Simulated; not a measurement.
Candidate structures and what became of them. C6H6, drawn as C12C3C1C4C2C34. Multiplicity 1 throughout.

Start A:

```xyz
12

C      1.0134    -0.5508    -0.2322
C      0.3562    -0.2673     1.0810
C      0.6818     0.8874     0.1237
C     -0.7162     0.8153    -0.4544
C     -0.3491    -0.5912    -0.8923
C     -1.0235    -0.3268     0.4609
H      2.0272    -0.4756    -0.6773
H      0.7140    -0.0050     2.1002
H      1.2046     1.6875     0.6919
H     -1.1385     1.2667    -1.3761
H     -0.8938    -1.4109    -1.4098
H     -1.8761    -1.0291     0.5844
```
Charge 0, spin multiplicity 1.

Method: PBE0-D3(BJ)/def2-TZVP, restricted.

|  | start | first stationary point | final structure | point group | ΔE (kcal/mol) |
|---|---|---|---|---|---|
| A | force-field geometry of the drawing | minimum | same bonds | D3h | 110.0 |
| B | flat, eight of the nine drawn C–C bonds of one length, the ninth already open | minimum | c1ccccc1 | D6h | 0.0 |
| C | as B, with slightly longer C–C bonds | minimum | c1ccccc1 | D6h | 0.0 |

ΔE is the electronic energy of the final structure above the lowest one found. Bonds are judged by distance (1.2 times the sum of covalent radii, 1.32 for bridging hydrogen, 1.5 where pieces are held stiffly; atoms across a flat four-ring of two O, N, S or halogen bridges, and doubly bridged s-block atoms, are not joined). These are local relaxations, not a global search.
